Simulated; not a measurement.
**Molecular dynamics of C₄H₈S**

input.yaml

```yaml
crystal:
  periodic: [false, false, false]
  atoms:
    - { symbol: C, position_ang: [-0.602535, 0.364183, 1.479977] }
    - { symbol: C, position_ang: [-0.313011, -0.031858, 0.232558] }
    - { symbol: C, position_ang: [-1.088785, 0.463884, -0.996165] }
    - { symbol: C, position_ang: [0.860219, -0.984391, -0.061909] }
    - { symbol: S, position_ang: [2.24123, -0.154853, -0.950344] }
    - { symbol: H, position_ang: [-1.420656, 1.06159, 1.691551] }
    - { symbol: H, position_ang: [-0.033094, 0.004286, 2.344478] }
    - { symbol: H, position_ang: [-1.604692, -0.376836, -1.490774] }
    - { symbol: H, position_ang: [-1.836058, 1.219933, -0.715449] }
    - { symbol: H, position_ang: [-0.389658, 0.902065, -1.728548] }
    - { symbol: H, position_ang: [1.214743, -1.438775, 0.879949] }
    - { symbol: H, position_ang: [0.518754, -1.802061, -0.720774] }
    - { symbol: H, position_ang: [2.474241, 0.737933, 0.050549] }
basis:
  gaussian: { orbitals: STO-3G }
hamiltonian:
  xc: b3lyp
  dispersion: d4
md:
  timestep: 1.0
  n_steps: 500
  ensemble: nve_milne
  temperature: 1000.0
  initial_velocities: maxwell_boltzmann
  seed: 335232
  masses: [{ species: H, mass: 2.014 }]
scf:
  lower_state_search: "off"
```

Launched with:

```bash
$ dft run input.yaml --threads 1 --pin off --max-ram 2048MiB --backend cpu --events-out ev --progress --plain --runs-dir out
```

It starts from a relaxed structure.

Output, in part (step lines, the closing report, with atoms numbered from 0):

```
md step     0: t =     0.00 fs  T =  1000.0 K  F+E_penalty+E_count = -14942.31105793 eV  E_kin = 1.421860 eV  conserved = -14940.88919794 eV  (13 SCF iters)
[... lines left out ...]
Total energy: -14941.52183505 eV, -549.0907997107 hartree
Atom 0 at    -0.730088     0.334415     1.538519 Å, force    -0.235660     0.450346    -2.964727 eV/Å
Atom 1 at    -0.270482     0.017749     0.283635 Å, force     1.240867    -1.428596     3.936731 eV/Å
Atom 2 at    -0.933795     0.488997    -0.907338 Å, force    -0.428362     1.266653    -4.216683 eV/Å
Atom 3 at     0.895819    -1.003137    -0.000524 Å, force    -0.135363     3.372229     1.017338 eV/Å
Atom 4 at     2.220413    -0.200823    -1.038804 Å, force    -0.131964     0.468864     0.766706 eV/Å
Atom 5 at    -1.609619     0.987962     1.580307 Å, force     0.014854     0.074839     0.152478 eV/Å
Atom 6 at    -0.342056     0.056324     2.493262 Å, force     0.818874    -0.697768     0.821787 eV/Å
Atom 7 at    -0.969743    -0.227960    -1.721066 Å, force     0.027399    -1.149908    -0.078258 eV/Å
Atom 8 at    -1.917746     0.838014    -0.829588 Å, force    -2.528518     0.348647     1.165436 eV/Å
Atom 9 at    -0.517579     1.331749    -1.466516 Å, force     1.289857     0.573127     0.505674 eV/Å
Atom 10 at     1.237814    -1.313935     0.992485 Å, force     0.453330    -0.665267    -0.009399 eV/Å
Atom 11 at     0.447502    -1.786185    -0.572423 Å, force    -0.169220    -1.438909    -0.638164 eV/Å
Atom 12 at     2.296810     0.997659    -0.306890 Å, force    -0.216096    -1.174257    -0.458920 eV/Å
Dipole moment:    -0.081533     0.052301     0.049405 e Å
```

The steps, from the saved trajectory:

```csv
time (fs),T (K),potential energy less start (eV),conserved less start (meV/atom)
0.0,1000,0.000,0.00
16.0,587,0.587,-0.03
32.0,460,0.769,0.03
48.0,456,0.774,0.02
64.0,435,0.803,0.02
80.0,340,0.936,-0.13
96.0,587,0.587,-0.01
112.0,672,0.466,0.03
128.0,401,0.852,-0.04
144.0,439,0.797,-0.06
160.0,591,0.582,-0.01
176.0,331,0.950,-0.12
192.0,356,0.915,-0.04
208.0,600,0.569,0.00
224.0,566,0.617,0.00
240.0,440,0.796,-0.03
256.0,599,0.570,-0.01
272.0,542,0.650,-0.04
288.0,440,0.796,0.03
304.0,455,0.773,-0.10
320.0,595,0.575,-0.04
336.0,557,0.630,-0.02
352.0,366,0.901,-0.02
368.0,570,0.610,-0.11
384.0,490,0.724,-0.04
400.0,347,0.928,-0.05
416.0,486,0.731,0.00
432.0,664,0.478,-0.05
448.0,555,0.631,-0.13
464.0,396,0.859,0.05
480.0,513,0.693,0.00
496.0,512,0.695,0.01
```

All steps were run. The conserved energy stayed within 0.25 meV per atom of its start (net change -0.057 meV per atom), so the integration is sound. The temperature averaged 0.50 of the 1000 K drawn at the start: a run that starts near a minimum puts about half its kinetic energy into the potential. A run of 0.5 ps of so small a system gives no equilibrium averages. Limits of this set-up: minimal basis.

The same pairs are bonded in the first frame and the last. Pairs count as bonded within 1.25 times the sum of covalent radii (0.12 Å more for H–H).

Last frame:

```xyz
13
Properties=species:S:1:pos:R:3
C -0.730 0.334 1.538
C -0.271 0.018 0.284
C -0.934 0.489 -0.907
C 0.896 -1.003 -0.001
S 2.220 -0.201 -1.039
H -1.610 0.988 1.580
H -0.342 0.056 2.493
H -0.970 -0.228 -1.721
H -1.918 0.838 -0.830
H -0.518 1.332 -1.466
H 1.238 -1.314 0.993
H 0.448 -1.786 -0.572
H 2.297 0.998 -0.307
```

The run took 16 min on 1 thread of Arm Neoverse V1, with other jobs on the host, peak memory 0.09 GiB.
